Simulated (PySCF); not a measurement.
# C₃H₄F₂O: core binding energies at several levels of theory, part 2 of 4

PySCF 2.14.0. Atoms count from 0. The steps go on from the part before.

## Step 5: Core-electron binding energies: PBE0, X2C

Job settings and geometry (Å):

```
{"job": {"kind": "xps", "xc": "PBE0"}, "charge": 0, "multiplicity": 1}
F      0.867731    -1.835773    -0.507489
C      1.068395    -0.522336    -0.262166
F      2.213326    -0.405624     0.440388
C     -0.079160     0.020006     0.536475
C     -1.247383     0.582438    -0.135097
O     -0.269233     1.409160     0.453063
H      1.185098     0.014405    -1.220688
H     -0.178106    -0.430446     1.534249
H     -1.291253     0.597935    -1.232102
H     -2.219310     0.549496     0.371865
```

With the program's defaults for keys left out, this is: delta-SCF UKS PBE0, pcX-2 on the ionised atom, pcseg-1 elsewhere, spin-free X2C.

Log:

```text
ground state, core basis on atom 0 (F), 135 functions
  cycle   1  E = -391.32307948  |g| = 7.88e-01
  cycle   2  E = -391.16959910  |g| = 1.24e+00
  cycle   3  E = -391.42982590  |g| = 8.42e-02
  cycle   4  E = -391.43063652  |g| = 5.42e-02
  cycle   5  E = -391.43113494  |g| = 8.00e-03
  cycle   6  E = -391.43114238  |g| = 2.99e-03
  cycle   7  E = -391.43114505  |g| = 3.41e-04
  E(ground) = -391.43168196 Eh
hole in F 1s of atom 0
  cycle   1  E = -365.08422020  |g| = 2.59e+00
  cycle   2  E = -365.01997115  |g| = 2.11e+00
  cycle   3  E = -365.87923257  |g| = 5.25e-01
  cycle   4  E = -365.91741672  |g| = 4.03e-01
  cycle   5  E = -365.97659946  |g| = 4.74e-02
  cycle   6  E = -365.97729847  |g| = 2.24e-02
  cycle   7  E = -365.97748260  |g| = 4.95e-03
  cycle   8  E = -365.97749145  |g| = 1.27e-03
  cycle   9  E = -365.97749203  |g| = 2.33e-04
  E(ion) = -365.97784300 Eh   <S^2> = 0.7555   hole on atom = 1.000   binding energy = 692.634 eV
ground state, core basis on atom 1 (C), 135 functions
  cycle   1  E = -391.38855662  |g| = 9.64e-02
  cycle   2  E = -391.38754779  |g| = 1.11e-01
  cycle   3  E = -391.38947252  |g| = 1.48e-02
  cycle   4  E = -391.38950804  |g| = 2.89e-03
  cycle   5  E = -391.38950875  |g| = 4.00e-04
  E(ground) = -391.38955240 Eh
hole in C 1s of atom 1
  cycle   1  E = -379.99938226  |g| = 1.51e+00
  cycle   2  E = -378.43182069  |g| = 2.35e+00
  cycle   3  E = -380.38996149  |g| = 5.77e-01
  cycle   4  E = -380.48020659  |g| = 3.60e-01
  cycle   5  E = -380.52586785  |g| = 8.46e-02
  cycle   6  E = -380.52843558  |g| = 2.57e-02
  cycle   7  E = -380.52871553  |g| = 7.75e-03
  cycle   8  E = -380.52873964  |g| = 3.79e-03
  cycle   9  E = -380.52874920  |g| = 1.24e-03
  cycle  10  E = -380.52875118  |g| = 8.26e-04
  cycle  11  E = -380.52875071  |g| = 1.83e-04
  E(ion) = -380.52880198 Eh   <S^2> = 0.7654   hole on atom = 1.000   binding energy = 295.536 eV
ground state, core basis on atom 2 (F), 135 functions
  cycle   1  E = -391.43110256  |g| = 1.11e-01
  cycle   2  E = -391.43092007  |g| = 5.10e-02
  cycle   3  E = -391.43098073  |g| = 4.72e-02
  cycle   4  E = -391.43129522  |g| = 2.70e-03
  cycle   5  E = -391.43129582  |g| = 8.23e-04
  cycle   6  E = -391.43129421  |g| = 1.09e-04
  E(ground) = -391.43181967 Eh
hole in F 1s of atom 2
  cycle   1  E = -365.08747887  |g| = 2.59e+00
  cycle   2  E = -365.11669575  |g| = 2.05e+00
  cycle   3  E = -365.93752692  |g| = 3.71e-01
  cycle   4  E = -365.95560820  |g| = 2.70e-01
  cycle   5  E = -365.98076320  |g| = 2.92e-02
  cycle   6  E = -365.98100629  |g| = 1.24e-02
  cycle   7  E = -365.98107668  |g| = 1.30e-03
  cycle   8  E = -365.98107645  |g| = 6.67e-04
  cycle   9  E = -365.98107696  |g| = 2.10e-04
  E(ion) = -365.98143994 Eh   <S^2> = 0.7555   hole on atom = 1.000   binding energy = 692.540 eV
ground state, core basis on atom 3 (C), 135 functions
  cycle   1  E = -391.38537069  |g| = 8.88e-02
  cycle   2  E = -391.38461126  |g| = 9.66e-02
  cycle   3  E = -391.38606663  |g| = 1.77e-02
  cycle   4  E = -391.38611212  |g| = 6.27e-03
  cycle   5  E = -391.38612013  |g| = 8.46e-04
  cycle   6  E = -391.38611894  |g| = 1.91e-04
  E(ground) = -391.38659642 Eh
hole in C 1s of atom 3
  cycle   1  E = -380.08679264  |g| = 1.52e+00
  cycle   2  E = -379.46664436  |g| = 1.85e+00
  cycle   3  E = -380.57209979  |g| = 4.07e-01
  cycle   4  E = -380.61318978  |g| = 2.35e-01
  cycle   5  E = -380.63294441  |g| = 4.21e-02
  cycle   6  E = -380.63360857  |g| = 1.50e-02
  cycle   7  E = -380.63369929  |g| = 3.84e-03
  cycle   8  E = -380.63370901  |g| = 2.00e-03
  cycle   9  E = -380.63371273  |g| = 8.41e-04
  cycle  10  E = -380.63371379  |g| = 2.84e-04
  E(ion) = -380.63420736 Eh   <S^2> = 0.7660   hole on atom = 1.000   binding energy = 292.587 eV
ground state, core basis on atom 4 (C), 135 functions
  cycle   1  E = -391.38376299  |g| = 6.29e-02
  cycle   2  E = -391.38367127  |g| = 3.40e-02
  cycle   3  E = -391.38381663  |g| = 2.26e-02
  cycle   4  E = -391.38392423  |g| = 2.75e-03
  cycle   5  E = -391.38392534  |g| = 3.88e-04
  E(ground) = -391.38439579 Eh
hole in C 1s of atom 4
  cycle   1  E = -380.08834739  |g| = 1.51e+00
  cycle   2  E = -379.57587687  |g| = 1.75e+00
  cycle   3  E = -380.57410754  |g| = 3.95e-01
  cycle   4  E = -380.61203030  |g| = 2.38e-01
  cycle   5  E = -380.63268548  |g| = 4.00e-02
  cycle   6  E = -380.63331627  |g| = 1.13e-02
  cycle   7  E = -380.63338279  |g| = 2.98e-03
  cycle   8  E = -380.63339076  |g| = 1.79e-03
  cycle   9  E = -380.63339422  |g| = 8.97e-04
  cycle  10  E = -380.63339494  |g| = 3.11e-04
  E(ion) = -380.63386593 Eh   <S^2> = 0.7663   hole on atom = 1.000   binding energy = 292.537 eV
ground state, core basis on atom 5 (O), 135 functions
  cycle   1  E = -391.41102164  |g| = 9.14e-02
  cycle   2  E = -391.41084430  |g| = 4.26e-02
  cycle   3  E = -391.41078252  |g| = 4.70e-02
  cycle   4  E = -391.41115868  |g| = 2.58e-03
  cycle   5  E = -391.41115959  |g| = 6.00e-04
  cycle   6  E = -391.41116032  |g| = 7.51e-05
  E(ground) = -391.41174689 Eh
hole in O 1s of atom 5
  cycle   1  E = -370.79743896  |g| = 2.23e+00
  cycle   2  E = -370.38143473  |g| = 2.19e+00
  cycle   3  E = -371.56879541  |g| = 3.88e-01
  cycle   4  E = -371.60649874  |g| = 1.50e-01
  cycle   5  E = -371.61320948  |g| = 5.23e-02
  cycle   6  E = -371.61405550  |g| = 9.05e-03
  cycle   7  E = -371.61408941  |g| = 2.29e-03
  cycle   8  E = -371.61409243  |g| = 9.18e-04
  cycle   9  E = -371.61409366  |g| = 5.83e-04
  cycle  10  E = -371.61409305  |g| = 1.58e-04
  E(ion) = -371.61468666 Eh   <S^2> = 0.7607   hole on atom = 1.000   binding energy = 538.705 eV
```

Wall time 50 s (1 thread of Arm Neoverse N1, shared host); peak memory 0.51 GiB.

The holes in one table. −ε is the ground-state orbital energy:

| hole | stands for | environment | ΔSCF (eV) | −ε (eV) | ⟨S²⟩ |
| --- | --- | --- | --- | --- | --- |
| F1s on F0 | F0 | fluorine of a CF2 group | 692.63 | 675.1 | 0.756 |
| C1s on C1 | C1 | sp3 CH bonded to 2 F | 295.54 | 283.0 | 0.765 |
| F1s on F2 | F2 | fluorine of a CF2 group | 692.54 | 675.1 | 0.755 |
| C1s on C3 | C3 | epoxide ring carbon | 292.59 | 280.5 | 0.766 |
| C1s on C4 | C4 | epoxide ring carbon | 292.54 | 280.4 | 0.766 |
| O1s on O5 | O5 | ether oxygen | 538.71 | 524.1 | 0.761 |

## Step 6: Core-electron binding energies: PBE, X2C

Same as in step 5 but for these lines:

```diff
@@ -1,2 +1,2 @@
-{"job": {"kind": "xps", "xc": "PBE0"}, "charge": 0, "multiplicity": 1}
+{"job": {"kind": "xps", "xc": "PBE"}, "charge": 0, "multiplicity": 1}
 F      0.867731    -1.835773    -0.507489
```

Level: delta-SCF UKS PBE, pcX-2 on the ionised atom, pcseg-1 elsewhere, spin-free X2C.

Log:

```text
ground state, core basis on atom 0 (F), 135 functions
  cycle   1  E = -391.32271616  |g| = 7.92e-01
  cycle   2  E = -390.95710395  |g| = 1.65e+00
  cycle   3  E = -391.42392104  |g| = 1.68e-01
  cycle   4  E = -391.42836200  |g| = 8.59e-02
  cycle   5  E = -391.42953567  |g| = 2.08e-02
  cycle   6  E = -391.42961150  |g| = 6.91e-03
  cycle   7  E = -391.42962177  |g| = 1.63e-03
  cycle   8  E = -391.42962210  |g| = 3.72e-04
  E(ground) = -391.43032083 Eh
hole in F 1s of atom 0
  cycle   1  E = -365.09145015  |g| = 2.61e+00
  cycle   2  E = -363.07057657  |g| = 2.93e+00
  cycle   3  E = -364.98990087  |g| = 1.52e+00
  cycle   4  E = -365.91586392  |g| = 4.67e-01
  cycle   5  E = -365.95697857  |g| = 2.81e-01
  cycle   6  E = -365.98686892  |g| = 6.80e-02
  cycle   7  E = -365.98861705  |g| = 1.67e-02
  cycle   8  E = -365.98872902  |g| = 5.07e-03
  cycle   9  E = -365.98873868  |g| = 1.86e-03
  cycle  10  E = -365.98874015  |g| = 5.34e-04
  cycle  11  E = -365.98873985  |g| = 1.86e-04
  E(ion) = -365.98917584 Eh   <S^2> = 0.7545   hole on atom = 1.000   binding energy = 692.289 eV
ground state, core basis on atom 1 (C), 135 functions
  cycle   1  E = -391.38693838  |g| = 1.06e-01
  cycle   2  E = -391.38430104  |g| = 1.49e-01
  cycle   3  E = -391.38777873  |g| = 2.84e-02
  cycle   4  E = -391.38790255  |g| = 7.70e-03
  cycle   5  E = -391.38791420  |g| = 1.15e-03
  cycle   6  E = -391.38791414  |g| = 4.08e-04
  E(ground) = -391.38798628 Eh
hole in C 1s of atom 1
  cycle   1  E = -380.01988378  |g| = 1.52e+00
  cycle   2  E = -374.23089177  |g| = 3.60e+00
  cycle   3  E = -379.94810694  |g| = 1.22e+00
  cycle   4  E = -380.43483105  |g| = 5.77e-01
  cycle   5  E = -380.53415096  |g| = 2.09e-01
  cycle   6  E = -380.54748305  |g| = 1.10e-01
  cycle   7  E = -380.55172483  |g| = 3.09e-02
  cycle   8  E = -380.55204928  |g| = 6.39e-03
  cycle   9  E = -380.55206078  |g| = 3.74e-03
  cycle  10  E = -380.55206657  |g| = 7.57e-04
  cycle  11  E = -380.55206754  |g| = 4.30e-04
  E(ion) = -380.55215048 Eh   <S^2> = 0.7621   hole on atom = 1.000   binding energy = 294.858 eV
ground state, core basis on atom 2 (F), 135 functions
  cycle   1  E = -391.42942162  |g| = 1.40e-01
  cycle   2  E = -391.42856467  |g| = 8.89e-02
  cycle   3  E = -391.42854548  |g| = 9.00e-02
  cycle   4  E = -391.42971749  |g| = 7.95e-03
  cycle   5  E = -391.42972853  |g| = 1.43e-03
  cycle   6  E = -391.42972807  |g| = 4.33e-04
  E(ground) = -391.43039281 Eh
hole in F 1s of atom 2
  cycle   1  E = -365.09396044  |g| = 2.61e+00
  cycle   2  E = -362.87397105  |g| = 2.88e+00
  cycle   3  E = -364.95988757  |g| = 1.52e+00
  cycle   4  E = -365.91806890  |g| = 4.70e-01
  cycle   5  E = -365.94976349  |g| = 3.25e-01
  cycle   6  E = -365.98817090  |g| = 9.23e-02
  cycle   7  E = -365.99105627  |g| = 3.48e-02
  cycle   8  E = -365.99144901  |g| = 6.67e-03
  cycle   9  E = -365.99146497  |g| = 2.76e-03
  cycle  10  E = -365.99146784  |g| = 5.26e-04
  cycle  11  E = -365.99146787  |g| = 1.74e-04
  E(ion) = -365.99191069 Eh   <S^2> = 0.7544   hole on atom = 1.000   binding energy = 692.216 eV
ground state, core basis on atom 3 (C), 135 functions
  cycle   1  E = -391.38345003  |g| = 9.34e-02
  cycle   2  E = -391.38177789  |g| = 1.16e-01
  cycle   3  E = -391.38383878  |g| = 3.68e-02
  cycle   4  E = -391.38402802  |g| = 1.49e-02
  cycle   5  E = -391.38407141  |g| = 1.90e-03
  cycle   6  E = -391.38407320  |g| = 5.46e-04
  cycle   7  E = -391.38407117  |g| = 8.91e-05
  E(ground) = -391.38462677 Eh
hole in C 1s of atom 3
  cycle   1  E = -380.10210084  |g| = 1.53e+00
  cycle   2  E = -378.66792981  |g| = 2.38e+00
  cycle   3  E = -380.53238283  |g| = 5.60e-01
  cycle   4  E = -380.58324886  |g| = 4.23e-01
  cycle   5  E = -380.64557996  |g| = 9.98e-02
  cycle   6  E = -380.64905710  |g| = 4.34e-02
  cycle   7  E = -380.64972625  |g| = 8.57e-03
  cycle   8  E = -380.64975176  |g| = 3.20e-03
  cycle   9  E = -380.64975494  |g| = 8.59e-04
  cycle  10  E = -380.64975539  |g| = 3.67e-04
  E(ion) = -380.65033436 Eh   <S^2> = 0.7622   hole on atom = 1.000   binding energy = 292.095 eV
ground state, core basis on atom 4 (C), 135 functions
  cycle   1  E = -391.38217021  |g| = 7.74e-02
  cycle   2  E = -391.38172040  |g| = 5.41e-02
  cycle   3  E = -391.38195310  |g| = 4.36e-02
  cycle   4  E = -391.38236923  |g| = 6.10e-03
  cycle   5  E = -391.38237605  |g| = 1.02e-03
  cycle   6  E = -391.38237647  |g| = 3.65e-04
  E(ground) = -391.38296119 Eh
hole in C 1s of atom 4
  cycle   1  E = -380.10353286  |g| = 1.52e+00
  cycle   2  E = -377.64999142  |g| = 2.65e+00
  cycle   3  E = -380.39361751  |g| = 8.04e-01
  cycle   4  E = -380.54871526  |g| = 5.30e-01
  cycle   5  E = -380.63402281  |g| = 2.01e-01
  cycle   6  E = -380.64768890  |g| = 6.94e-02
  cycle   7  E = -380.64923895  |g| = 2.30e-02
  cycle   8  E = -380.64943123  |g| = 4.49e-03
  cycle   9  E = -380.64943719  |g| = 2.18e-03
  cycle  10  E = -380.64943959  |g| = 7.86e-04
  cycle  11  E = -380.64944050  |g| = 2.49e-04
  E(ion) = -380.65002065 Eh   <S^2> = 0.7624   hole on atom = 1.000   binding energy = 292.058 eV
ground state, core basis on atom 5 (O), 135 functions
  cycle   1  E = -391.40911683  |g| = 1.14e-01
  cycle   2  E = -391.40851606  |g| = 6.60e-02
  cycle   3  E = -391.40781447  |g| = 9.18e-02
  cycle   4  E = -391.40927110  |g| = 5.24e-03
  cycle   5  E = -391.40927663  |g| = 1.55e-03
  cycle   6  E = -391.40927725  |g| = 2.33e-04
  E(ground) = -391.40999257 Eh
hole in O 1s of atom 5
  cycle   1  E = -370.80697969  |g| = 2.25e+00
  cycle   2  E = -369.40564924  |g| = 2.78e+00
  cycle   3  E = -371.42875691  |g| = 7.43e-01
  cycle   4  E = -371.51544506  |g| = 5.71e-01
  cycle   5  E = -371.61434557  |g| = 1.60e-01
  cycle   6  E = -371.62259204  |g| = 3.97e-02
  cycle   7  E = -371.62307642  |g| = 1.56e-02
  cycle   8  E = -371.62315260  |g| = 4.93e-03
  cycle   9  E = -371.62316160  |g| = 7.83e-04
  cycle  10  E = -371.62316205  |g| = 2.95e-04
  E(ion) = -371.62388463 Eh   <S^2> = 0.7584   hole on atom = 1.000   binding energy = 538.407 eV
```

Wall time 29 s (1 thread of Arm Neoverse N1, shared host); peak memory 0.51 GiB.

The holes in one table. −ε is the ground-state orbital energy:

| hole | stands for | environment | ΔSCF (eV) | −ε (eV) | ⟨S²⟩ |
| --- | --- | --- | --- | --- | --- |
| F1s on F0 | F0 | fluorine of a CF2 group | 692.29 | 661.1 | 0.755 |
| C1s on C1 | C1 | sp3 CH bonded to 2 F | 294.86 | 273.5 | 0.762 |
| F1s on F2 | F2 | fluorine of a CF2 group | 692.22 | 661.0 | 0.754 |
| C1s on C3 | C3 | epoxide ring carbon | 292.09 | 271.1 | 0.762 |
| C1s on C4 | C4 | epoxide ring carbon | 292.06 | 271.0 | 0.762 |
| O1s on O5 | O5 | ether oxygen | 538.41 | 511.6 | 0.758 |

(Continued in part 3 of 4.)
